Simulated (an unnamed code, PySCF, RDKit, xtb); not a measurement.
# SiH3O+: a search for the lowest isomer, part 2 of 2

Only the formula SiH3O+ is given (charge +1). Aim: find the structure of lowest free energy at 600 K, then its properties.

xtb, the unnamed code and PySCF; isolated molecules.

## (7) Are they minima? Harmonic frequencies

The lowest few in one piece go on as finalists. Harmonic vibrations at PBE0-D3(BJ)/def2-SVP test each finalist and give the zero-point energy and the thermal terms. The first, c729:

input.yaml

```yaml
crystal:
  periodic: [false, false, false]
  atoms:
    - {symbol: O, position_ang: [1.048483, 0.365932, -0.423993]}
    - {symbol: Si, position_ang: [-0.344672, -0.145262, 0.130727]}
    - {symbol: H, position_ang: [1.930217, -0.038324, -0.403145]}
    - {symbol: H, position_ang: [-1.453735, 0.788699, -0.113355]}
    - {symbol: H, position_ang: [-0.450783, -1.446661, 0.818822]}
basis:
  gaussian: {orbitals: def2-SVP}
hamiltonian: {xc: {name: PBE0}, dispersion: d3bj}
scf: {lower_state_search: off}
total_charge: 1
phonons: {}
```

Started as:

```bash
$ dft run input.yaml --threads 1 --pin off --max-ram 2610MiB --events-out events.jsonl --progress --plain --runs-dir runs
```

The log of the run, cut to the lines that bear on the results:

```text
Warning: RAYON_NUM_THREADS=1 ignored (pool sized by the plan → 1); use --threads N
Functional definition: PBE0
  name "PBE0"
[...]
476 factors; integrals over basis functions are off by at most 3.3e-4 eV
[...]
mean field -9955.77649131 eV, -365.8680377879 hartree, gradient 2.6e-6 eV, S^2 0.000000; 0 other end points of the search recorded, 0 dependent functions left out
[...]
Atom 3 at    -1.453735     0.788699    -0.113355 Å, force     0.001024    -0.001268     0.000322 eV/Å
Atom 4 at    -0.450783    -1.446661     0.818822 Å, force    -0.000187     0.001282    -0.000892 eV/Å
Dipole moment:    -0.165802    -0.339435     0.208355 e Å
Vibrations: 574.77 590.75 719.54 731.61 925.72 1081.78 2319.45 2398.50 3834.50 cm⁻¹, zero-point energy 0.816847 eV
Checks for a lower state left out: stability, starts, cluster_reference, orbital_swaps, neighbouring_geometries, increment
```

It took 17 s on 1 thread of Arm Neoverse V1, shared host.

## (8) Thermal terms of the finalists

At 600 K and 1 atm, ideal gas, rigid rotor and harmonic oscillator:

| label | SMILES | spin | point group | lowest mode (cm⁻¹) | zero-point (kcal/mol) | G − E (kcal/mol) |
| --- | --- | --- | --- | --- | --- | --- |
| c729 | O[SiH2+] | singlet | Cs | 575 | 18.8 | -15.5 |
| c752 | [OH2+][SiH] | singlet | Cs | 477 | 20.5 | -14.5 |
| c528a | [OH2+][SiH] | triplet | Cs | 332 | 19.7 | -17.2 |

## (9) The final energy

Single points at CCSD(T)/def2-TZVPP on the refined geometries decide the order.

c729, CCSD(T)/def2-TZVPP:

input.yaml, as its differences from that of step 7:

```diff
@@ -9,6 +9,7 @@
 basis:
-  gaussian: {orbitals: def2-SVP}
-hamiltonian: {xc: {name: PBE0}, dispersion: d3bj}
-scf: {lower_state_search: off}
+  gaussian:
+    orbitals: def2-TZVPP
 total_charge: 1
-phonons: {}
+correlation:
+  method: ccsd_t
+  frozen_orbitals: {O: 1, Si: 5, H: 0}
```

Started as:

```bash
$ dft run input.yaml --threads 1 --pin off --max-ram 2610MiB --events-out events.jsonl --progress --plain --runs-dir runs
```

The log of the run, cut to the lines that bear on the results:

```text
Warning: RAYON_NUM_THREADS=1 ignored (pool sized by the plan → 1); use --threads N
Functional definition: HF
  name "HF"
[...]
673 factors; integrals over basis functions are off by at most 1.1e-3 eV
[...]
mean field -9941.24423643 eV, -365.3339872713 hartree, gradient 4.0e-6 eV, S^2 0.000000; 0 other end points of the search recorded, 0 dependent functions left out
6 core orbitals not correlated: weight in the atoms' cores, before any rotation towards them, 1.000 or more for the frozen orbitals, at most 0.000 for the correlated occupied ones
reference -9941.24423643 eV, -365.3339872713 hartree; 6, 6 occupied and 103, 103 virtual orbitals, 673 factors
second order -9.26624583 eV of doubles, -0.00000000 eV of singles
cycle   1  -9.43918699 eV  change   -1.7e-1 eV  update   7.5e-2
[...]
cycle  10  -9.76393785 eV  change    6.7e-6 eV  update   6.0e-6
perturbative correction -0.31686341 eV, -0.0116445155 hartree
Total energy: -9951.32503768 eV, -365.7044498845 hartree
```

Run time: 5.1 s. Hardware: 1 thread of Arm Neoverse V1, shared host; peak memory 0.43 GiB.

## (10) c752 at CCSD(T)/def2-TZVPP

input.yaml

```yaml
crystal:
  periodic: [false, false, false]
  atoms:
    - symbol: O
      position_ang: [0.934367, 0.974359, 0.444767]
    - symbol: Si
      position_ang: [-0.124254, -0.456679, 1.086058]
    - symbol: H
      position_ang: [0.657786, 1.902253, 0.319279]
    - symbol: H
      position_ang: [-1.255481, 0.552525, 1.199720]
    - symbol: H
      position_ang: [1.869258, 0.867121, 0.187255]
basis:
  gaussian:
    orbitals: def2-TZVPP
total_charge: 1
correlation:
  method: ccsd_t
  frozen_orbitals: {O: 1, Si: 5, H: 0}
```

Started as:

```bash
$ dft run input.yaml --threads 1 --pin off --max-ram 2610MiB --events-out events.jsonl --progress --plain --runs-dir runs
```

The log of the run, cut to the lines that bear on the results:

```text
Warning: RAYON_NUM_THREADS=1 ignored (pool sized by the plan → 1); use --threads N
[... 2 set-up lines as earlier in the session ...]
[...]
685 factors; integrals over basis functions are off by at most 9.2e-4 eV
[...]
mean field -9940.17486362 eV, -365.2946885454 hartree, gradient 7.4e-6 eV, S^2 0.000000; 0 other end points of the search recorded, 0 dependent functions left out; unrestricted orbitals would lower it
6 core orbitals not correlated: weight in the atoms' cores, before any rotation towards them, 1.000 or more for the frozen orbitals, at most 0.000 for the correlated occupied ones
reference -9940.17486362 eV, -365.2946885454 hartree; 6, 6 occupied and 103, 103 virtual orbitals, 685 factors
second order -9.24079661 eV of doubles, -0.00000000 eV of singles
cycle   1  -9.57093126 eV  change   -3.3e-1 eV  update   7.3e-2
[...]
cycle  10  -9.92094936 eV  change    1.0e-5 eV  update   7.2e-6
perturbative correction -0.30267394 eV, -0.0111230622 hartree
Total energy: -9950.39848692 eV, -365.6703997720 hartree
```

Wall time 5.4 s (1 thread of Arm Neoverse V1, shared host); peak memory 0.43 GiB.

For c752 the log finds that unrestricted Hartree-Fock orbitals lie lower, a sign to watch the closed-shell reference there.

## (11) Putting it together

Energies in kcal/mol from c729; G adds the thermal terms to the CCSD(T)/def2-TZVPP energy. The columns left of the relaxed level are at the tight-binding geometries.

```
label       SMILES     spin  HF/STO-3G  r2SCAN-D4/def2-SVP  PBE0-D3(BJ)/def2-SVP  HF/def2-TZVPP  MP2/def2-TZVPP  CCSD(T)/def2-TZVPP     G  share at equilibrium     T1
 c729     O[SiH2+]  singlet        0.0                 0.0                   0.0            0.0             0.0                 0.0   0.0               100.0 %  0.015
 c752  [OH2+][SiH]  singlet      -13.1                20.0                  17.2           24.7            25.2                21.4  22.4               < 0.1 %  0.011
c528a  [OH2+][SiH]  triplet       23.5                53.3                  54.3           49.6            65.0                64.3  62.7               < 0.1 %  0.017
```

Lowest found: c729, `O[SiH2+]`, a singlet of point group Cs. Bond lengths: O1–Si2 1.584 Å, O1–H3 0.970 Å, Si2–H4 1.470 Å, Si2–H5 1.476 Å. Angles: O1–Si2–H4 113.6°, O1–Si2–H5 120.7°, Si2–O1–H3 131.1°, H4–Si2–H5 125.7°.

```xyz
5

O     1.0485    0.3659   -0.4240
Si   -0.3447   -0.1453    0.1307
H     1.9302   -0.0383   -0.4031
H    -1.4537    0.7887   -0.1134
H    -0.4508   -1.4467    0.8188
```

## (12) Density, orbitals and dipole (PBE0/def2-TZVPD)

input.yaml

```yaml
crystal:
  periodic: [false, false, false]
  atoms:
    - {symbol: O, position_ang: [1.048483, 0.365932, -0.423993]}
    - {symbol: Si, position_ang: [-0.344672, -0.145262, 0.130727]}
    - {symbol: H, position_ang: [1.930217, -0.038324, -0.403145]}
    - {symbol: H, position_ang: [-1.453735, 0.788699, -0.113355]}
    - {symbol: H, position_ang: [-0.450783, -1.446661, 0.818822]}
basis:
  gaussian:
    orbitals: def2-TZVPD
total_charge: 1
hamiltonian:
  xc: pbe0
output:
  forces: true
  orbitals: {seedname: orbitals}
```

Started as:

```bash
$ dft run input.yaml --threads 1 --pin off --max-ram 2610MiB --events-out events.jsonl --progress --plain --runs-dir runs
```

The log of the run, cut to the lines that bear on the results:

```text
Warning: RAYON_NUM_THREADS=1 ignored (pool sized by the plan → 1); use --threads N
[... 2 set-up lines as earlier in the session ...]
[...]
633 factors; their error is unknown
[...]
mean field -9961.26480523 eV, -366.0697296045 hartree, gradient 2.6e-5 eV, S^2 0.000000; 0 other end points of the search recorded, 0 dependent functions left out
[...]
reference -9961.26483410 eV, -366.0697306655 hartree; 12, 12 occupied and 98, 98 virtual orbitals, 633 factors
Total energy: -9961.26483410 eV, -366.0697306655 hartree
Atom 0 at     1.048483     0.365932    -0.423993 Å, force    -0.553861    -0.230669     0.234037 eV/Å
Atom 1 at    -0.344672    -0.145262     0.130727 Å, force     0.727561     0.188837    -0.249105 eV/Å
Atom 2 at     1.930217    -0.038324    -0.403145 Å, force    -0.235050     0.014264     0.042473 eV/Å
Atom 3 at    -1.453735     0.788699    -0.113355 Å, force     0.066358    -0.051905     0.012459 eV/Å
Atom 4 at    -0.450783    -1.446661     0.818822 Å, force    -0.005008     0.079473    -0.039864 eV/Å
Dipole moment:    -0.180845    -0.321503     0.202364 e Å
```

Run time: 2 s. Hardware: 1 thread of Arm Neoverse V1, shared host.

## (13) Frequencies after a tight-binding relaxation (GFN2-xTB)

start.xyz

```xyz
5
c729
O      1.048483     0.365932    -0.423993
Si    -0.344672    -0.145262     0.130727
H      1.930217    -0.038324    -0.403145
H     -1.453735     0.788699    -0.113355
H     -0.450783    -1.446661     0.818822
```

Started as:

```bash
$ xtb start.xyz --gfn 2 --ohess tight --chrg 1
```

The log of the run, cut to the lines that bear on the results:

```text
[...]
         ::                     SUMMARY                     ::
         :::::::::::::::::::::::::::::::::::::::::::::::::::::
         :: total energy              -6.927637991515 Eh    ::
         :: gradient norm              0.000164054020 Eh/a0 ::
         :: HOMO-LUMO gap              4.520364496891 eV    ::
         ::.................................................::
         :: SCC energy                -6.989158773960 Eh    ::
         :: -> isotropic ES            0.134545015546 Eh    ::
         :: -> anisotropic ES         -0.011998348894 Eh    ::
         :: -> anisotropic XC         -0.008560155345 Eh    ::
         :: -> dispersion             -0.001062553144 Eh    ::
         :: repulsion energy           0.061520782444 Eh    ::
         :: add. restraining           0.000000000000 Eh    ::
         :: total charge               1.000000000000 e     ::
         :::::::::::::::::::::::::::::::::::::::::::::::::::::
[...]
          | TOTAL ENERGY               -6.927637991515 Eh   |
          | TOTAL ENTHALPY             -6.895089615131 Eh   |
          | TOTAL FREE ENERGY          -6.923812976597 Eh   |
          | GRADIENT NORM               0.000164091039 Eh/α |
[...]
```

## (14) Electronic excitations (TD-CAM-B3LYP/def2-SVPD)

An in-house driver calls PySCF's response routines at TD-CAM-B3LYP/def2-SVPD; it has no typed input.

The log of the run:

```text
coarse grid: 4576 points
cycle   1  E = -365.9225198056  dE =  3.503e-01  |g| = 6.216e-01  |ddm| = 2.062e+00
cycle   2  E = -365.8460052804  dE =  7.651e-02  |g| = 9.220e-01  |ddm| = 1.204e+00
cycle   3  E = -366.0090099953  dE = -1.630e-01  |g| = 6.199e-02  |ddm| = 6.322e-01
cycle   4  E = -366.0097780854  dE = -7.681e-04  |g| = 8.833e-03  |ddm| = 9.497e-02
cycle   5  E = -366.0097989051  dE = -2.082e-05  |g| = 1.314e-03  |ddm| = 1.714e-02
cycle   6  E = -366.0097994629  dE = -5.579e-07  |g| = 2.989e-04  |ddm| = 3.030e-03
final grid: 39256 points
cycle   7  E = -366.0632356769  dE = -6.541e-06  |g| = 5.786e-04  |ddm| = 8.326e-03
cycle   8  E = -366.0632357495  dE = -7.265e-08  |g| = 4.062e-04  |ddm| = 9.651e-04
cycle   9  E = -366.0632357723  dE = -2.272e-08  |g| = 2.206e-04  |ddm| = 3.958e-04
cycle  10  E = -366.0632357817  dE = -9.466e-09  |g| = 1.132e-05  |ddm| = 1.480e-04
cycle  11  E = -366.0632357818  dE = -5.906e-11  |g| = 3.608e-06  |ddm| = 2.421e-05
converged SCF energy = -366.0632357818

Static polarisability (au): isotropic 23.608, principal 18.932 24.733 27.158

Singlet excitations
state   eV       nm        f      main configurations
  1   5.9961    206.8   0.00003   H->L 0.99
  2   7.7160    160.7   0.00249   H-2->L 0.99
  3   7.8062    158.8   0.06340   H-1->L 0.92
  4   9.0416    137.1   0.04176   H->L+1 0.81, H->L+2 0.12
  5   9.5890    129.3   0.01069   H-1->L+1 0.82, H-3->L 0.16
  6  10.1523    122.1   0.21474   H->L+2 0.82, H->L+1 0.10
  7  10.2391    121.1   0.13884   H-3->L 0.75, H-1->L+1 0.13
  8  10.7315    115.5   0.03335   H-2->L+1 0.81

Triplet excitations (Tamm-Dancoff, eV): 5.4661 6.2042 7.1680
```

The roots found:

| excited state | energy (eV) | strength |
| --- | --- | --- |
| 1 | 5.996 | 0.0000 |
| 2 | 7.716 | 0.0025 |
| 3 | 7.806 | 0.0634 |
| 4 | 9.042 | 0.0418 |
| 5 | 9.589 | 0.0107 |
| 6 | 10.152 | 0.2147 |
| 7 | 10.239 | 0.1388 |
| 8 | 10.732 | 0.0333 |

## (15) NMR shieldings (GIAO PBE0/pcSseg-1)

An in-house driver calls PySCF's response routines at GIAO PBE0/pcSseg-1; it has no typed input.

The log of the run:

```text
coarse grid: 4576 points
cycle   1  E = -365.8917530776  dE =  3.962e-01  |g| = 6.620e-01  |ddm| = 1.936e+00
cycle   2  E = -365.6320722047  dE =  2.597e-01  |g| = 1.313e+00  |ddm| = 1.216e+00
cycle   3  E = -365.9778817281  dE = -3.458e-01  |g| = 8.780e-02  |ddm| = 8.778e-01
cycle   4  E = -365.9795222716  dE = -1.641e-03  |g| = 1.896e-02  |ddm| = 8.368e-02
cycle   5  E = -365.9795734477  dE = -5.118e-05  |g| = 2.762e-03  |ddm| = 1.737e-02
cycle   6  E = -365.9795749886  dE = -1.541e-06  |g| = 5.341e-04  |ddm| = 2.375e-03
final grid: 39256 points
cycle   7  E = -366.0005308795  dE = -3.943e-06  |g| = 6.328e-03  |ddm| = 7.298e-03
cycle   8  E = -366.0005165944  dE =  1.429e-05  |g| = 1.090e-02  |ddm| = 9.039e-03
cycle   9  E = -366.0005376782  dE = -2.108e-05  |g| = 1.844e-04  |ddm| = 5.907e-03
cycle  10  E = -366.0005376849  dE = -6.709e-09  |g| = 2.071e-05  |ddm| = 1.466e-04
cycle  11  E = -366.0005376850  dE = -1.046e-10  |g| = 5.122e-06  |ddm| = 2.345e-05
converged SCF energy = -366.0005376850

GIAO shielding tensors (ppm)
atom      isotropic    diamagn.    paramagn.     s11        s22        s33       span
  0 O      140.734     387.004    -246.270    -60.123    163.568    318.758    378.881
  1 Si     209.131     876.855    -667.724     75.754    258.961    292.679    216.925
  2 H       22.235      27.388      -5.153     17.741     18.650     30.315     12.574
  3 H       24.472      25.559      -1.086     21.422     22.420     29.576      8.154
  4 H       24.322      25.813      -1.491     21.579     21.764     29.622      8.044
```

Isotropic shieldings, averaged over atoms that the bond graph makes equivalent (absolute, not shifts):

```
 atoms  shielding (ppm)
    O1            140.7
   Si2            209.1
    H3            22.24
H4, H5            24.40
```

## (16) One electron fewer at the same geometry (PBE0/def2-TZVPD)

input.yaml

```yaml
crystal:
  periodic: [false, false, false]
  atoms:
    - symbol: O
      position_ang: [1.048483, 0.365932, -0.423993]
    - symbol: Si
      position_ang: [-0.344672, -0.145262, 0.130727]
    - symbol: H
      position_ang: [1.930217, -0.038324, -0.403145]
    - symbol: H
      position_ang: [-1.453735, 0.788699, -0.113355]
    - symbol: H
      position_ang: [-0.450783, -1.446661, 0.818822]
basis:
  gaussian: {orbitals: def2-TZVPD}
total_charge: 2
magnetization: {spin_polarized: true, initial_magnetization: 1}
hamiltonian: {xc: pbe0}
```

Started as:

```bash
$ dft run input.yaml --threads 1 --pin off --max-ram 2610MiB --events-out events.jsonl --progress --plain --runs-dir runs
```

The log of the run, cut to the lines that bear on the results:

```text
Warning: RAYON_NUM_THREADS=1 ignored (pool sized by the plan → 1); use --threads N
[... 2 set-up lines as earlier in the session ...]
[...]
633 factors; their error is unknown
[...]
mean field -9941.85347860 eV, -365.3563765084 hartree, gradient 1.7e-5 eV, S^2 0.764837; 2 other end points of the search recorded, 0 dependent functions left out
reference -9941.85350313 eV, -365.3563774095 hartree; 12, 11 occupied and 98, 99 virtual orbitals, 633 factors
Total energy: -9941.85350313 eV, -365.3563774095 hartree
```

It took 4.5 s on 1 thread of Arm Neoverse V1, shared host.

Difference from the parent: 19.41 eV.

## (17) One electron more at the same geometry (PBE0/def2-TZVPD)

input.yaml

```yaml
crystal:
  periodic: [false, false, false]
  atoms:
    - {symbol: O, position_ang: [1.048483, 0.365932, -0.423993]}
    - {symbol: Si, position_ang: [-0.344672, -0.145262, 0.130727]}
    - {symbol: H, position_ang: [1.930217, -0.038324, -0.403145]}
    - {symbol: H, position_ang: [-1.453735, 0.788699, -0.113355]}
    - {symbol: H, position_ang: [-0.450783, -1.446661, 0.818822]}
basis:
  gaussian:
    orbitals: def2-TZVPD
magnetization:
  spin_polarized: true
  initial_magnetization: 1
hamiltonian:
  xc: pbe0
scf:
  lower_state_search: off
```

Started as:

```bash
$ dft run input.yaml --threads 1 --pin off --max-ram 2610MiB --events-out events.jsonl --progress --plain --runs-dir runs
```

The log of the run, cut to the lines that bear on the results:

```text
Warning: RAYON_NUM_THREADS=1 ignored (pool sized by the plan → 1); use --threads N
[... 2 set-up lines as earlier in the session ...]
[...]
633 factors; their error is unknown
[...]
mean field -9968.00481666 eV, -366.3174204560 hartree, gradient 7.1e-6 eV, S^2 0.757229; 0 other end points of the search recorded, 0 dependent functions left out
reference -9968.00484957 eV, -366.3174216655 hartree; 13, 12 occupied and 97, 98 virtual orbitals, 633 factors
Total energy: -9968.00484957 eV, -366.3174216655 hartree
Checks for a lower state left out: stability, starts, cluster_reference, orbital_swaps, neighbouring_geometries, increment
```

Run time: 1.9 s. Hardware: 1 thread of Arm Neoverse V1, shared host.

Parent less the species with the added electron: 6.74 eV.

## (18) The triplet at the same geometry (PBE0/def2-TZVPD)

input.yaml

```yaml
crystal:
  periodic: [false, false, false]
  atoms:
    - symbol: O
      position_ang: [1.048483, 0.365932, -0.423993]
    - symbol: Si
      position_ang: [-0.344672, -0.145262, 0.130727]
    - symbol: H
      position_ang: [1.930217, -0.038324, -0.403145]
    - symbol: H
      position_ang: [-1.453735, 0.788699, -0.113355]
    - symbol: H
      position_ang: [-0.450783, -1.446661, 0.818822]
basis:
  gaussian:
    orbitals: def2-TZVPD
total_charge: 1
magnetization:
  spin_polarized: true
  initial_magnetization: 2
hamiltonian:
  xc: {name: PBE0}
```

Started as:

```bash
$ dft run input.yaml --threads 1 --pin off --max-ram 2610MiB --events-out events.jsonl --progress --plain --runs-dir runs
```

The log of the run, cut to the lines that bear on the results:

```text
Warning: RAYON_NUM_THREADS=1 ignored (pool sized by the plan → 1); use --threads N
[... 2 set-up lines as earlier in the session ...]
[...]
633 factors; their error is unknown
[...]
mean field -9955.82731105 eV, -365.8699053789 hartree, gradient 1.3e-5 eV, S^2 2.007968; 2 other end points of the search recorded, 0 dependent functions left out
reference -9955.82734238 eV, -365.8699065303 hartree; 13, 11 occupied and 97, 99 virtual orbitals, 633 factors
Total energy: -9955.82734238 eV, -365.8699065303 hartree
```

Wall time 4.5 s (1 thread of Arm Neoverse V1, shared host).

It lies 5.44 eV above the singlet.

## (19) Stability of the closed-shell solution (PBE0/def2-SVP)

input.xyz

```xyz
5

O      1.048483     0.365932    -0.423993
Si    -0.344672    -0.145262     0.130727
H      1.930217    -0.038324    -0.403145
H     -1.453735     0.788699    -0.113355
H     -0.450783    -1.446661     0.818822
```

calc.py

```python
# O[SiH2+]
from pyscf import gto, dft

system = gto.Mole()
system.atom = 'input.xyz'
system.verbose = 3
system.basis = 'def2-svp'
system.max_memory = 1860
system.spin = 0
system.charge = 1
system.build()

mf = dft.RKS(system)
mf.xc = 'pbe0'
mf = mf.density_fit(auxbasis='def2-universal-jkfit')
mf.max_cycle = 100
mf.grids.level = 3
mf.kernel()
if not mf.converged:
    mf = mf.newton().run(mf.mo_coeff, mf.mo_occ)

etot = mf.e_tot
print('E(%s) = %.9f' % ('PBE0', etot))
mo_i, mo_e, stable_i, stable_e = mf.stability(internal=True, external=True, return_status=True)
print('stable: internal', stable_i, 'external', stable_e)
```

Started as:

```bash
$ OMP_NUM_THREADS=1 python calc.py
```

The log of the run:

```text
converged SCF energy = -365.868080196106
E(PBE0) = -365.868080196
<class 'pyscf.df.df_jk.DFRKS'> wavefunction is stable in the internal stability analysis
<class 'pyscf.df.df_jk.DFRKS'> wavefunction is stable in the real -> complex stability analysis
<class 'pyscf.df.df_jk.DFRKS'> wavefunction is stable in the RHF/RKS -> UHF/UKS stability analysis
stable: internal True external True
```

## (20) What came out

What follows sums up all 2 parts.

| quantity | value |
| --- | --- |
| lowest structure found | O[SiH2+], singlet, Cs |
| next finalist | [OH2+][SiH], singlet, 22.4 kcal/mol higher in G |
| share at equilibrium, among the finalists | 100.0 % |
| funnel | 13 starts, 4 minima at GFN2-xTB, 5 screening runs, 3 relaxed, 3 ranked |
| harmonic wavenumbers, lowest and highest (PBE0-D3(BJ)/def2-SVP) | 575 and 3834 cm⁻¹ |
| rotational constants, same geometry | 4.281, 0.5353, 0.4758 cm⁻¹ |
| HOMO energy (PBE0/def2-TZVPD) | -16.71 eV |
| LUMO energy (PBE0/def2-TZVPD) | -8.90 eV |
| HOMO–LUMO gap (PBE0/def2-TZVPD) | 7.80 eV |
| lowest excitation (TD-CAM-B3LYP/def2-SVPD) | 6.00 eV (f = 0.000) |
| strongest of the states computed, same level | 10.15 eV (f = 0.215) |
| lowest triplet excitation, same level, Tamm-Dancoff | 5.47 eV |
| vertical ionisation energy | 19.41 eV |
| vertical recombination energy (electron added) | 6.74 eV |
| vertical triplet less singlet | +5.44 eV |

What this shows: The search ends on `O[SiH2+]`. The margin of 22.4 kcal/mol over the next finalist is beyond the usual error of the last level; it says nothing of structures that weren't ranked. r2SCAN-D4/def2-SVP, PBE0-D3(BJ)/def2-SVP, HF/def2-TZVPP and MP2/def2-TZVPP already put its bonding pattern lowest among the structures in one piece; HF/STO-3G favours the singlet [OH2+][SiH]. The search is not exhaustive (a finite list of starts, one conformer a finalist), so a lower isomer can't be ruled out.
